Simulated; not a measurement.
System: 1T (CdI2-type) TiSe₂. Method: r²SCAN (plane waves, PAW).

Run with plane-wave cutoff 600 eV, 12×12×8 k mesh (along the axes of the cell as run), Fermi–Dirac smearing 0.1 eV, finite displacements, no spin polarisation, scalar-relativistic PAW data made under PBE.

Computed at the level's own relaxed cell.

Space group P-3m1 (No. 164); a = b = 3.5614 Å, c = 6.3135 Å, α = β = 90.00°, γ = 120.00°

```csv
atom,site,symmetry,x,y,z
Ti,1a,-3m.,0.0000,0.0000,0.0000
Se,2d,3m.,0.3333,0.6667,0.2404
```

Harmonic phonon frequencies (cm⁻¹; i marks an imaginary mode):

| q point | frequencies |
|---|---|
| Γ | 0 0 0 139 139 142 142 199 298 |
| M | 40 95 118 141 143 166 193 194 312 |
| A | 21 21 35 140 140 141 141 195 312 |

No imaginary mode appears at these points, but this does not show that the undistorted 1T cell is stable at low temperature. TiSe₂ forms a charge-density wave whose soft mode lies at L, which was not sampled, and Fermi–Dirac smearing of 0.1 eV acts as a high electronic temperature, which hardens that mode and its counterpart at M.

Note: the cell comes from a level without a dispersion term, which matters for the spacing of layers, chains or molecules; the cell has widely spaced layers and the level no dispersion term, so their spacing and the moduli can rest on weak binding.

The program is a first-principles code.
